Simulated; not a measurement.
Calibrating HF/3-21G on N-containing molecules

The atomisation enthalpy at 298 K in kJ/mol of 6 N-containing molecules: x at HF/3-21G, y from tabulated heats of molecules and atoms (Active Thermochemical Tables, CRC Handbook of Chemistry and Physics). Shapes, held fixed at every level: PBE0-D4/def2-TZVP. Flexible molecules stand in one conformer, not always the lowest. Computed values hold a harmonic thermal term (PBE0-D4/def2-TZVP) and the atoms' spin-orbit lowering. Programs: an electronic-structure code.

| molecule | x (kJ/mol) | y (kJ/mol) |
| --- | --- | --- |
| CH6N2 (methylhydrazine) | 1646 | 2875 |
| C2H7N (dimethylamine) | 2305 | 3448 |
| C3H5N (isocyanoethane) | 2342 | 3571 |
| C3H5NO (acrylamide) | 2531 | 4092 |
| C3H7N (cyclopropylamine) | 2663 | ? |
| C4H11N (tert-butylamine) | 4050 | 5859 |

Question: Fit y = c + s·x to the known rows and predict y for C3H7N.

Answer: 
1. Means of the 5 rows: x = 2574.80, y = 3969.0.
2. Σ(Δx)² = 3167791, Σ(Δx·Δy) = 4032068, so the slope is 4032068/3167791 = 1.2728.
3. Intercept: 3969.0 − (1.2728) × 2574.80 = 691.8. The largest residual of the fit is 179.
4. C3H7N: 691.8 + 1.2728 × 2663 = 4081 kJ/mol.

The tabulated heats give 4072 kJ/mol, so the prediction is off by +9 kJ/mol, within the largest residual. Uncorrected, HF/3-21G misses C3H7N by -1409 kJ/mol, and the other rows by 1394 on average. The line removes about 100 % of this miss, partly by chance. Hartree–Fock lacks correlation, which doesn't scale simply with the atomisation energy. C4H11N lies far out in x and weighs most in the slope. Left out in turn, the other rows are missed by 172 kJ/mol on average.

Timing: 39 timed runs behind this took 0.02 s to 5.1 min of wall time each (median 0.32 s), on 1 to 4 threads of various AMD EPYC, Arm Neoverse and Intel Xeon processors (where recorded). Some hosts were shared, and the program was a development build.
